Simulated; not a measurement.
# ClH4PSi: ladder of basis sets in Python

How does the energy of ClH4PSi converge with the basis? Aim: a ladder of basis sets, for ClH4PSi, run from a script.

Computed with the Python package of the program. The levels of theory stand in the script.

### Step 1. Starting point

Bond lengths: P1–Si2 2.153 Å, Si2–Cl3 2.032 Å, P1–H4 1.391 Å, P1–H5 1.454 Å, Si2–H6 1.497 Å, Si2–H7 1.500 Å. Angles: P1–Si2–Cl3 107.7°, P1–Si2–H6 111.1°, P1–Si2–H7 110.2°, Cl3–Si2–H6 109.6°, Cl3–Si2–H7 108.3°, H6–Si2–H7 109.9°, Si2–P1–H4 97.5°, Si2–P1–H5 98.7°, H4–P1–H5 93.0°.

The script holds or builds the structure itself.

### Step 2. Script

Contents of clh4psi_basis.py:

```python
import warnings

import dft as az

FUNCTIONAL = 'b3lyp'

warnings.simplefilter('ignore', az.DeckWarning)

geometry_ang = [
    ('P', (-1.392, 0.1557, -0.2672)),
    ('Si', (0.6184, -0.0291, 0.4818)),
    ('Cl', (0.7921, -1.8637, 1.338)),
    ('H', (-1.2721, -0.735, -1.3286)),
    ('H', (-1.2019, 1.3176, -1.1203)),
    ('H', (0.915, 1.029, 1.4983)),
    ('H', (1.6017, 0.0575, -0.6477)),
]
geometry = az.Crystal.molecule()
for symbol, xyz in geometry_ang:
    geometry = geometry.atom(symbol, xyz)

model = geometry.calculation().functional(FUNCTIONAL)

energies = {}
for basis in ['cc-pVDZ', 'cc-pVTZ']:
    r = model.basis(gaussian=basis).run().report
    size = r['n_frozen'] + r['n_occupied'][0] + r['n_virtual'][0]
    energies[basis] = (r['reference_energy_ev'] / 27.211386246, r['free_energy_ev'] / 27.211386246)
    print(f'{basis:14s} {size:4d} orbitals  reference {energies[basis][0]:14.6f} Ha  total {energies[basis][1]:14.6f} Ha')

last = energies['cc-pVTZ'][1]
for basis, (_, total) in energies.items():
    print(f'{basis:14s} lies {27.211386 * (total - last):9.4f} eV above cc-pVTZ')
```

### Step 3. Running it

Command:

```sh
python clh4psi_basis.py
```

The log of the run:

```text
cc-pVDZ          74 orbitals  reference   -1093.539935 Ha  total   -1093.539935 Ha
cc-pVTZ         158 orbitals  reference   -1093.595357 Ha  total   -1093.595357 Ha
cc-pVDZ        lies    1.5081 eV above cc-pVTZ
cc-pVTZ        lies    0.0000 eV above cc-pVTZ
```

Run time: 6.7 s. Hardware: 1 thread of Arm Neoverse V2, shared host; peak memory 0.37 GiB.

### Step 4. What each run gave

From the records of these 2 runs:

| run | basis | energy (eV) | SCF cycles | CPU time (s) |
| --- | --- | --- | --- | --- |
| 1 | cc-pVDZ | -29756.7376 | 15 | 2 |
| 2 | cc-pVTZ | -29758.2457 | 14 | 4.3 |

### Step 5. What came out

| quantity | value |
| --- | --- |
| runs compared | 2 |

In words: Against cc-pVDZ: cc-pVTZ -55.4 mHa. The last step alone is -55.42 mHa. From the first set to the last the time grows from 2.0 to 4.3 s. The drop along the ladder measures the basis error, and is no property of the molecule. The geometry is a force-field or estimated start, not a minimum of this method, and the last set is no limit. Much of the fall in a total is atomic energy, which cancels in bond and reaction energies. b3lyp holds the VWN-RPA fit, as in Gaussian; the form of ORCA and Turbomole is b3lyp5. For Al to Cl the sets with a tight d function, cc-pV(X+d)Z, are usual.
